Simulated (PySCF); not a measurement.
Compound: 2-oxetanone, C3H4O2.
Cartesian coordinates in Å at the GFN2-xTB level; atoms count from 1:
```xyz
9
C3H4O2 angstrom
O      2.273   -0.557   -0.179
C      1.098   -0.407   -0.125
C      0.147    0.734    0.194
C     -0.922   -0.330   -0.082
O      0.104   -1.302   -0.355
H      0.206    1.103    1.213
H      0.187    1.566   -0.504
H     -1.549   -0.168   -0.959
H     -1.530   -0.634    0.771
```

NICS is the negative of the GIAO shielding at a point without a nucleus: at the ring centre (0) and 1 Å above and below it (1); zz is the component along the ring normal. Level: GIAO PBE0/pcSseg-1 (PySCF, non-relativistic, gas phase) on the GFN2-xTB geometry, one conformer.

Ring bond lengths (Å), with Mayer bond orders in brackets: C2–C3 1.519 (0.98), C3–C4 1.533 (1.03), C4–O5 1.440 (0.89), O5–C2 1.357 (1.08).

Problem. Give the NICS values of each ring in ppm.

Solution. 
```tsv
ring	type	NICS(0)	NICS(1), two faces	NICS(1)zz, two faces	rms pucker (Å)	centre to ring atoms, mean (Å)
C2–C3–C4–O5	4-membered ring with O; formal bonds all single	-2.8	-1.8 / -1.8	-1.9 / -1.9	0.00	1.03
```

Problem. What can be read from them?

Solution. 
- C2–C3–C4–O5: mean NICS(1)zz -1.9 ppm, near zero. C3, C4 have four or more neighbours, so the value isn't read as a sign of a π ring current.

Problem. What is the mean of the two in-plane components of NICS at the first NICS(1) probe listed for ring C2–C3–C4–O5, 1 Å off the ring?

Solution. The isotropic value is a third of the trace: (3 × -1.8 − (-1.9))/2 = -1.8 ppm.

Problem. List the ring angles and the Hirshfeld charges of the ring atoms.

Solution. 
- C2–C3–C4–O5: C2 94.1° (+0.207 e), C3 83.0° (-0.077 e), C4 90.3° (+0.014 e), O5 92.5° (-0.123 e); sum 360.0° against 360° for a flat convex ring.

Hardware: an Arm Neoverse N1 with one thread (shared host). Cost: 14 s of wall time (with the writing of density and orbital grids), 0.49 GiB resident at most. This is the whole shielding run at PBE0/pcSseg-1, SCF included.
